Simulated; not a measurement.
C4H4O2 can be A, `C#CC(=O)OC`, or B, `C#CCOC=O`.

Program: an electronic-structure code. Geometries: PBE0-D4/def2-TZVP. ΔE: electronic, gas phase. CBS: MP2 limit from def2 TZ/QZ plus the TZ coupled-cluster correction, frozen cores. Functionals use def2-TZVPP. B3LYP here is the variant with VWN-RPA as its local correlation; programs differ in this. One conformer a species, not always the lowest.

A:

```xyz
10

C     0.7322    0.6019    2.7516
C     0.4919    0.1732    1.6579
C     0.2254   -0.4061    0.3605
O     0.4405   -1.5542    0.0821
O    -0.2861    0.4990   -0.4740
C    -0.5801    0.0088   -1.7811
H     0.9457    0.9822    3.7233
H    -1.3118   -0.7983   -1.7304
H     0.3253   -0.3639   -2.2615
H    -0.9829    0.8574   -2.3283
```

B:

```xyz
10

C    -0.178   -2.158    0.936
C    -0.470   -1.139    0.377
C    -0.841    0.089   -0.302
O    -0.166    1.230    0.246
C     1.042    1.489   -0.263
O     1.586    0.874   -1.129
H     0.091   -3.063    1.429
H    -0.618    0.011   -1.368
H    -1.903    0.293   -0.167
H     1.457    2.373    0.242
```

Question: Which is lower in electronic energy at CCSD(T)/CBS, and by how much? (Best estimate.)

Answer: Computed: A, by 1.3 kcal/mol.

Question: Give E(B) − E(A) in kcal/mol with r2SCAN-D4, B2PLYP, HF/def2-TZVPP, CCSD/def2-TZVPP, ωB97M-V, MP2/def2-TZVPP, B3LYP-D4. (An estimate is asked.)

Answer: Computed: r2SCAN-D4 2.6, B2PLYP 1.9, HF/def2-TZVPP 0.6, CCSD/def2-TZVPP 1.0, ωB97M-V 1.1, MP2/def2-TZVPP 1.7, B3LYP-D4 1.9. None reverses the order clearly.

Largest T1 diagnostic: 0.016.

In def2-TZVPP, CCSD(T) changes the Hartree–Fock value by +0.7 kcal/mol (the triples alone add +0.4 kcal/mol) and MP2 changes it by +1.0 kcal/mol.

Wall-clock times of runs on species here (10 atoms): PBE0-D4/def2-TZVPP single point (2 runs), 1.3 to 3.2 s each on 2 to 4 threads; r2SCAN-D4/def2-TZVPP single point (2 runs), 1.8 to 5 s each on 2 to 4 threads; PBE0-D4/def2-TZVP relaxation (2 runs), 13 to 37 s each on 2 to 4 threads, plus one NVIDIA H100 GPU for one of the runs; PBE0-D4/def2-TZVP vibrational analysis, 74 s on 4 threads. They ran on AMD EPYC 7R13 or Intel Xeon Platinum 8488C. The hosts and some GPUs were shared, and the program was a development build.
